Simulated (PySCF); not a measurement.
Order these species by their calculated properties.

Species are written as SMILES; each is one conformer at its optimised geometry, gas phase, non-relativistic unless stated. Electronic properties by PySCF.

The conformers computed, where there is a choice (atom-mapped SMILES and torsion angles):
- `[H]/[N:5]=[CH:4]\[CH2:3][CH2:2][CH3:1]`: C1–C2–C3–C4 64°, C2–C3–C4–N5 -129°
- `[CH3:1][CH2:2]/[CH:3]=[N:4]\[CH3:5]`: C1–C2–C3–N4 180°
- `[Cl:1][CH2:2][CH:3]1[CH2:4][CH2:5]1`: Cl1–C2–C3–C4 151°
- `[CH3:1][NH:2][OH:3]`: H–O3–N2–C1 -102°

Problem. Rank by HOMO–LUMO gap, highest first (CAM-B3LYP/def2-SVPD at GFN2-xTB geometries).
A. `CC/C=N\C` (C4H9N)
B. `CNO` (CH5NO)
C. `ClCC1CC1` (C4H7Cl)
D. `C(C/C=N\[H])C` (C4H9N)
E. `CC(C)=CCl` (C4H7Cl)

Solution. C (10.92 eV), D (9.81 eV), B (9.69 eV), E (9.50 eV), A (9.34 eV).

Problem. Give the two extremes of that set in kcal/mol.

Solution. `CC/C=N\C`: 215 kcal/mol; `ClCC1CC1`: 252 kcal/mol.

Problem. Rank by static isotropic polarisability, highest first (CAM-B3LYP/def2-SVPD at GFN2-xTB geometries).
A. `[H]/N=C\CCC` (C4H9N)
B. `ClCC1CC1` (C4H7Cl)
C. `CNO` (CH5NO)
D. `C(C)(=CCl)C` (C4H7Cl)

Solution. D (64.4 au), B (60.5 au), A (56.8 au), C (30.0 au).

Problem. Give the two extremes of that set as polarisability volumes in Å³.

Solution. `CNO` (N-methylhydroxylamine): 4.45 Å³; `CC(C)=CCl`: 9.54 Å³.

Problem. Rank by HOMO energy, highest first (CAM-B3LYP/def2-SVPD at GFN2-xTB geometries).
A. `CC(C)=CCl` (C4H7Cl)
B. `[H]/N=C\CCC` (C4H9N)
C. `CNO` (CH5NO)
D. `C1CC1CCl` (C4H7Cl)

Solution. A (-8.24 eV), C (-8.35 eV), B (-8.75 eV), D (-9.61 eV).

Problem. Rank by lowest triplet excitation (Tamm–Dancoff), lowest first (TDA CAM-B3LYP/def2-SVPD at GFN2-xTB geometries).
A. `CNO` (CH5NO)
B. `C(C/C=N\[H])C` (C4H9N)
C. `ClCC1CC1` (C4H7Cl)
D. `CC/C=N\C` (C4H9N)
E. `CC(C)=CCl` (C4H7Cl)

Solution. D (4.06 eV), E (4.23 eV), B (4.45 eV), A (5.86 eV), C (6.70 eV).

Problem. Give the two extremes of that set in kJ/mol.

Solution. `CC/C=N\C`: 391 kJ/mol; `ClCC1CC1`: 646 kJ/mol.

Problem. Rank by dipole moment, lowest first (CAM-B3LYP/def2-SVPD at GFN2-xTB geometries).
A. `C1(CCl)CC1` (C4H7Cl)
B. `[H]/N=C\CCC` (C4H9N)
C. `N(C)O` (CH5NO)
D. `CC(C)=CCl` (C4H7Cl)

Solution. C (1.00 D), D (2.07 D), A (2.26 D), B (2.60 D).

Problem. Rank by lowest singlet excitation, highest first (TDDFT CAM-B3LYP/def2-SVPD at GFN2-xTB geometries).
A. `CC(C)=CCl` (C4H7Cl)
B. `CNO` (CH5NO)
C. `ClCC1CC1` (C4H7Cl)
D. `[H]/N=C\CCC` (C4H9N)
E. `CC/C=N\C` (C4H9N)

Solution. C (7.37 eV), A (6.58 eV), B (6.21 eV), D (5.24 eV), E (4.83 eV).

Problem. By how much do the two ends of that ranking differ?

Solution. By 2.54 eV, between `ClCC1CC1` and `CC/C=N\C`.

Run times: 5 timed runs behind this (TDDFT CAM-B3LYP/def2-SVPD; inputs of 8 to 14 atoms) took 5.3 to 22 s of wall time each (median 18 s), on one thread of Intel Xeon Platinum 8488C (where recorded). Some hosts were shared with other jobs.
